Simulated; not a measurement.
Calculated with an electronic-structure code (gas phase, PBE0-D4/def2-TZVP geometries, no zero-point term in ΔE). CCSD(T)/CBS is the MP2 limit (def2-TZVPP, def2-QZVPP) plus CCSD(T) − MP2 in def2-TZVPP, frozen cores. Functionals use def2-TZVPP. One conformer a species, not always the lowest.

Reaction (isomerisation): `CCSCC` → `CCCCS`

`CCSCC`:

Cartesian coordinates in Å:
```
C -1.924 0.486 -0.094
C -1.134 -0.348 0.894
S 0.375 0.432 1.509
C 1.356 0.604 0.002
C 1.736 -0.703 -0.663
H -2.172 1.461 0.331
H -2.855 -0.021 -0.364
H -1.365 0.654 -1.017
H -1.718 -0.526 1.800
H -0.894 -1.330 0.479
H 0.840 1.268 -0.696
H 2.249 1.138 0.337
H 2.263 -1.356 0.034
H 0.856 -1.239 -1.027
H 2.385 -0.519 -1.524
```

`CCCCS`:

```xyz
15

C     1.153    0.577    1.759
C    -0.122    0.276    0.991
C     0.135   -0.020   -0.479
C    -1.139   -0.328   -1.241
S    -0.899   -0.617   -3.013
H     1.845   -0.269    1.720
H     0.947    0.789    2.811
H     1.669    1.445    1.340
H    -0.636   -0.577    1.449
H    -0.811    1.125    1.073
H     0.822   -0.870   -0.565
H     0.639    0.829   -0.951
H    -1.827    0.521   -1.197
H    -1.663   -1.182   -0.805
H    -0.112   -1.699   -2.891
```

```tsv
level	ΔE (eV)
revPBE-D4	0.04
r2SCAN0-D4	-0.02
CAM-B3LYP	-0.06
LC-ωPBE	-0.06
```

Question: What does CCSD(T)/CBS give? (Estimate.)

Answer: the program gave: -0.03 eV. The listed levels differ from it by 0.07, 0.01, -0.03, -0.03 eV.

Question: What do rigid-rotor, harmonic-oscillator terms from PBE0-D4/def2-TZVP frequencies (298.15 K, 1 bar) make of the CCSD(T)/CBS value? (Estimate.)

Answer: the program gave: ΔZPE = -0.03 eV, ΔH = -0.06 eV, ΔS = 4 J/(mol·K), ΔG = -0.08 eV.

Largest T1 diagnostic among the species: 0.009.

The D4 term adds +0.05 eV with B3LYP and +0.03 eV with PBE0; it sums over pairs of atoms, weighted by their polarisabilities, and B3LYP, whose exchange is more repulsive, gets the larger term. In def2-TZVPP, CCSD(T) changes the Hartree–Fock value by +0.06 eV (the triples alone add +0.02 eV) and MP2 changes it by +0.09 eV.

B3LYP here is the variant with VWN-RPA as its local correlation; programs differ in this.

CCSD(T)/CBS has its own doubt, a few kJ/mol and more with outer-core shells, so smaller differences from it don't rank the levels.

Wall-clock times of runs on species here (15 atoms): revPBE-D4/def2-TZVPP single point (2 runs), 2.4 to 3.1 s each; PBE-D4/def2-TZVPP single point (2 runs), 2.8 to 3.8 s each; r2SCAN0-D4/def2-TZVPP single point (2 runs), 4.9 to 7.5 s each; PBE0-D4/def2-TZVP relaxation (2 runs), 26 to 31 s each; PBE0-D4/def2-TZVP vibrational analysis (2 runs), 3.5 to 4.7 min each; CCSD(T)/def2-TZVPP single point (2 runs), 12 to 18 min each. They ran on 4 threads of Arm Neoverse V1 or Arm Neoverse V2. The hosts were shared, so the times are rough. The program was a development build.
